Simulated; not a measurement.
System: zinc-blende HgSe. Method: r²SCAN-D4 (PAW).

The input as run:

Input:
```yaml
crystal:
  lattice:
    - [0.0, 3.0998130997, 3.0998130997]
    - [3.0998130997, 0.0, 3.0998130997]
    - [3.0998130997, 3.0998130997, 0.0]
  atoms:
    - { symbol: Hg, position: [0.0, 0.0, 0.0] }
    - { symbol: Se, position: [0.25, 0.25, 0.25] }
basis:
  ecutwfc: 560
  ecutrho_ratio: 4
  xc_grid: 3
kpoints:
  mp_grid: { grid: [10, 10, 10] }
hamiltonian:
  xc: r2scan
  dispersion: d4
  pseudopotentials: { kind: paw }
scf:
  occupations: { method: fermi_dirac, width: 0.01 }
  convergence: { dr2_threshold: 0.0000000002 }
output:
  forces: true
  stress: true
  eigenvalues: true
```

Task: How many irreducible k-points, plane waves at Γ does the program set up, and what pressure does the run end with?

Result: 47 irreducible k-points, 1807 plane waves at Γ; P = -0.98 GPa, so the cell is stretched on average and its volume would shrink at this level.

Excerpt of the program's output:

```
Crystal: 2 atoms, lattice volume = 59.571 Å³
Basis set: ecut = 560 eV, 1807 PW (Γ), exchange–correlation on 108×108×108 points (27 copies of the dense FFT grid, shifted against one another)
Bands: 22, of which v1, the nominal top of the filled ones, is band 18 counted from 1 (17 counted from 0)
Symmetry: 24 space group operations
Space group: F-43m (ITA 216), of the structure as read, at distance tolerance 3.9e-5 Å
k-points: 47 of 1000 (time reversal used)
Functional: x = r2scan, c = r2scan; τ floored in thin density (d = 2e-4 eV/Å³)
SCF iter   1: F=—  HF=-19306.695833 eV  |F-HF|=—  |Δ(HF+E_count)|=         —  Δρ=6.54e-3  dr2=1.51e-2  dr2_τ=2.08e-2
SCF iter   2: F=—  HF=-19306.698208 eV  |F-HF|=—  |Δ(HF+E_count)|=   2.37e-3  Δρ=2.89e-3  dr2=1.74e-3  dr2_τ=9.56e-4
  ...
SCF iter   6: F=—  HF=-19306.698506 eV  |F-HF|=—  |Δ(HF+E_count)|=   3.32e-6  Δρ=1.01e-5  dr2=3.03e-8  dr2_τ=5.40e-9
SCF iter   7: F=-19306.698506 eV  HF=-19306.698506 eV  |F-HF|=8.37e-11  |Δ(HF+E_count)|=   1.14e-8  Δρ=5.35e-7  dr2=8.06e-11  dr2_τ=4.44e-11
SCF 1 converged in 7 iterations: F = -19306.698506 eV  dr2 = 8.06e-11
SCF converged after 7 iterations
Free energy (F): -19306.698506 eV
Internal energy: -19306.698468 eV  (E = F + TS)
E sigma→0 (E₀):  -19306.698487 eV
Fermi energy:    7.647279 eV
--- Forces (eV/Å), atoms counted from 1 ---
  atom   1  Hg     0.00000000     0.00000000     0.00000000
  atom   2  Se    -0.00000000     0.00000000     0.00000000
--- Stress (GPa, compression-positive) ---
       -0.982421       0.000000      -0.000000
        0.000000      -0.982421       0.000000
       -0.000000       0.000000      -0.982421
  P = ⅓ Tr σ = -0.9824 GPa (-9.824 kbar)
```

The cell is one volume of an energy–volume scan, off the minimum.

The PAW data were made under PBE.
